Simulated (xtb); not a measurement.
xtb input (GFN2-xTB):

```bash
xtb mol.xyz --gfn 2 --sp --chrg -1 --uhf 0
```
mol.xyz:
```
12

C     -0.02784272     0.07672693     0.05477787
C     -0.08889168     0.83888068     1.33004228
C     -0.01253030    -0.71527917     1.30288250
C      0.75721562     0.00668667    -1.21024639
C     -0.77765176     0.01327665    -1.22694930
H      0.91531343     1.23209040     1.56079430
H     -0.90142096    -1.28826233     1.58274551
H      0.91258719    -1.26192393     1.51820960
H      1.25888284    -0.91323288    -1.50845941
H      1.26283121     0.90616505    -1.55641461
H     -1.27312957    -0.91059355    -1.51956341
H     -1.27685927     0.91400673    -1.58035391
```

End of the output:

```
     9   1 H    0.998 --     4 C    0.975
    10   1 H    0.999 --     4 C    0.979
    11   1 H    0.998 --     5 C    0.977
    12   1 H    0.999 --     5 C    0.979
 ---------------------------------------------------------------------------

Topologies differ in total number of bonds
Writing topology from bond orders to xtbtopo.mol

molecular dipole:
                 x           y           z       tot (Debye)
 q only:       -0.215      -0.309      -1.106
   full:        0.294      -0.888      -1.637       4.793
molecular quadrupole (traceless):
                xx          xy          yy          xz          yz          zz
 q only:        3.060      -0.606       1.518      -0.786      -1.359      -4.578
  q+dip:        3.945       0.819       1.922       1.211      -3.588      -5.867
   full:        3.999       1.029       1.859       1.374      -3.845      -5.858

           -------------------------------------------------
          | TOTAL ENERGY              -14.306195856717 Eh   |
          | GRADIENT NORM               0.029496359179 Eh/α |
          | HOMO-LUMO GAP               5.905549924876 eV   |
Note: The following floating-point exceptions are signalling: IEEE_UNDERFLOW_FLAG IEEE_DENORMAL
normal termination of xtb
           -------------------------------------------------

------------------------------------------------------------------------
------------------------------------------------------------------------
 total:
 SCF:
```
